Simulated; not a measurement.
Input file:

```yaml
crystal:
  periodic: [false, false, false]
  atoms:
    - {symbol: Ge, position_ang: [0.000000, 0.000000, 0.000000]}
    - {symbol: B, position_ang: [0.000000, 0.000000, 6.771000]}
basis:
  gaussian: {orbitals: cc-pVDZ}
magnetization: {spin_polarized: false, initial_magnetization: 3}
correlation: {active_space: {ras: {orbitals: [2, 3, 21], electrons: 4, max_holes: 2, max_particles: 2}, fixed_orbitals: true}}
```

```sh
$ dft run in.yaml --threads 1 --pin off --events-out ev --progress --plain --max-ram 2393MiB
```

What does the program do with this input?

Stopped by an error. The input was made wrong on purpose (electron count of the space is wrong), so the run isn't a sound calculation of what was asked.
```
462 factors; integrals over basis functions are off by at most 6.4e-5 eV
mean field evaluation 1: about -57133.1603 eV, gradient 9.5e0 eV
mean field evaluation 2: about -57133.1606 eV, gradient 9.5e0 eV
mean field evaluation 4: about -57111.3717 eV, gradient 2.7e1 eV
mean field evaluation 8: about -57138.8625 eV, gradient 5.8e-2 eV
mean field evaluation 16: about -57138.6325 eV, gradient 3.9e0 eV
mean field evaluation 32: about -57138.8741 eV, gradient 3.4e-3 eV
mean field evaluation 64: about -57138.8737 eV, gradient 3.2e-2 eV
mean field evaluation 96: about -57138.8733 eV, gradient 5.3e-2 eV
mean field evaluation 128: about -57138.8705 eV, gradient 1.2e-1 eV
mean field evaluation 160: about -57138.6325 eV, gradient 3.9e0 eV
mean field evaluation 192: about -57138.8768 eV, gradient 1.0e-2 eV
mean field evaluation 224: about -57138.8702 eV, gradient 1.2e-4 eV
mean field evaluation 256: about -57138.8741 eV, gradient 2.6e-4 eV
mean field evaluation 288: about -57138.8591 eV, gradient 2.0e-1 eV
mean field evaluation 320: about -57135.0540 eV, gradient 5.3e-1 eV
mean field evaluation 352: about -57133.6291 eV, gradient 1.9e0 eV
mean field evaluation 384: about -57133.6494 eV, gradient 3.9e-6 eV
mean field -57138.87692382 eV, -2099.8149968285 hartree, gradient 9.2e-6 eV, S^2 3.750000; 24 other end points of the search recorded, 0 dependent functions left out
reference -57138.87692382 eV, -2099.8149968285 hartree; 20, 17 occupied and 21, 24 virtual orbitals, 462 factors
Error: 4 electrons in 26 orbitals form no window around the highest filled level of the reference
```

Timing: the calculation behind this (2 atoms in its input) lasted 7 s of wall time on one thread of Arm Neoverse N1. The host was shared with other jobs. The program was a development build.
